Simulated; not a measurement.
Input:

Input:
```yaml
crystal:
  periodic: [false, false, false]
  atoms:
    - {symbol: C, position_ang: [-0.09071946, 0.00000000, 0.00000000]}
    - {symbol: H, position_ang: [0.27215839, 0.00000000, -1.03552753]}
    - {symbol: H, position_ang: [0.27215839, 0.00000000, 1.03552753]}
basis:
  gaussian:
    orbitals: def2-TZVPD
hamiltonian:
  xc: {name: B2GP-PLYP}
total_charge: 1
magnetization: {spin_polarized: true, initial_magnetization: 1}
correlation: {electrons: outside_noble_gas}
```

Question: Which total energy does the run end on?

Answer: -38.73907 Eh (B2GP-PLYP/def2-TZVPD). The basis has 55 functions.
